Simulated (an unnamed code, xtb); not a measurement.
C4HO: 3 structures ranked

3 gas-phase structures of C4HO, found in a search over its isomers (lower ones may exist). Each was relaxed with GFN2-xTB:

A. `[CH]=C=C=C=O`, a doublet
B. `O=C=C1[C]=C1`, a doublet
C. `[C]#CC=C=O`, a doublet

**Question.** Which do you expect lowest at r2SCAN-D4/def2-SVP//GFN2-xTB, and how would the others follow?

**Answer.** Calculated order at r2SCAN-D4/def2-SVP//GFN2-xTB: A (0.0), B (29.4), C (40.0) kcal/mol.

Energies above the lowest of each column, in kcal/mol; the last columns are at r2SCAN-D4/def2-SVP geometries (a dash: not run or not comparable):

```json
{"structure": "A", "GFN2-xTB": "0.0", "HF/STO-3G": "0.0", "r2SCAN-D4/def2-SVP//GFN2-xTB": "0.0", "r2SCAN-D4/def2-SVP": "not converged", "CCSD(T)/def2-SVP + ΔMP2/def2-TZVPP": "–"}
{"structure": "B", "GFN2-xTB": "36.1", "HF/STO-3G": "47.9", "r2SCAN-D4/def2-SVP//GFN2-xTB": "29.4", "r2SCAN-D4/def2-SVP": "0.0", "CCSD(T)/def2-SVP + ΔMP2/def2-TZVPP": "0.1"}
{"structure": "C", "GFN2-xTB": "39.9", "HF/STO-3G": "36.3", "r2SCAN-D4/def2-SVP//GFN2-xTB": "40.0", "r2SCAN-D4/def2-SVP": "6.7", "CCSD(T)/def2-SVP + ΔMP2/def2-TZVPP": "0.0"}
```

CCSD(T)/def2-SVP + ΔMP2/def2-TZVPP puts C lowest of those it was run on, with B within 1 kcal/mol; GFN2-xTB picks A, HF/STO-3G picks A, r2SCAN-D4/def2-SVP//GFN2-xTB picks A. CCSD(T)/def2-SVP + ΔMP2/def2-TZVPP orders those it was run on as C (0.0), B (0.1) kcal/mol. Less than 1 kcal/mol parts C and B, so the order within that pair means little. Frequencies (r2SCAN-D4/def2-SVP) were run for B, C alone. Open shells are spin-unrestricted, some with notable spin contamination. ΔMP2 is the change of the MP2 energy from the smaller to the larger basis.

Programs: unnamed code, xtb 6.7.1.

Wall time of the runs with 6 atoms in the input: unnamed code (14 runs), 0.32 s to 1.9 min each. They ran on one thread of Arm Neoverse V1. The hosts were shared with other jobs. The unnamed code was a development build.
